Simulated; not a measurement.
A run for the program: R-B97M-V/def2-TZVPPD on H2O (SMILES O) with ghost functions. Files ending in .json are basis or fitting sets from the Basis Set Exchange.

Input:
```yaml
crystal:
  periodic: [false, false, false]
  atoms:
    - {symbol: O, position_ang: [-0.07948816, 0.56944632, 3.88366394]}
    - {symbol: H, position_ang: [-0.05849081, -0.18453761, 3.27077226]}
    - {symbol: H, position_ang: [-0.19435127, 0.19553478, 4.76185864]}
basis:
  gaussian:
    orbitals: def2-TZVPPD.json
    ghost_atoms:
      - {symbol: C, position_ang: [0.33632771, 0.97399835, 0.62507292]}
      - {symbol: C, position_ang: [0.23130795, -0.51711631, 0.64454143]}
      - {symbol: O, position_ang: [0.06686131, -1.19295885, 1.63322860]}
      - {symbol: H, position_ang: [-0.43970801, 1.37490429, -0.03418083]}
      - {symbol: H, position_ang: [1.29509693, 1.25497780, 0.17841822]}
      - {symbol: H, position_ang: [0.24399524, 1.39928110, 1.62200987]}
      - {symbol: H, position_ang: [0.31497418, -1.01451068, -0.34258958]}
hamiltonian:
  xc: {name: B97M-V}
scf: {lower_state_search: off}
```

The log:

```
WARN dft: RAYON_NUM_THREADS=1 ignored (pool sized by the plan → 1); use --threads N
Functional definition: B97M-V
these checks for a lower state are left out or cut short: stability, starts, cluster_reference, orbital_swaps, neighbouring_geometries, increment
integrals: 0.15 GiB planned
1004 factors; their error is unknown
mean field: 1.31 GiB planned
mean field evaluation 1: about -2075.4068 eV, gradient 5.3e1 eV
mean field evaluation 2: about -2060.5440 eV, gradient 1.0e2 eV
mean field evaluation 4: about -2080.0103 eV, gradient 7.8e-1 eV
mean field evaluation 8: about -2080.0073 eV, gradient 2.3e-1 eV
mean field evaluation 16: about -2080.0074 eV, gradient 1.7e-6 eV
mean field -2080.00736099 eV, -76.4388606368 hartree, gradient 3.2e-6 eV, S^2 0.000000; 0 other end points of the search recorded, 0 dependent functions left out
reference -2080.00741589 eV, -76.4388626544 hartree; 5, 5 occupied and 251, 251 virtual orbitals, 1004 factors
Total energy: -2080.00741589 eV, -76.4388626544 hartree
Checks for a lower state left out: stability, starts, cluster_reference, orbital_swaps, neighbouring_geometries, increment
```

The calculation finished and met its thresholds.

Cost: around 2.4 core-seconds (rough).
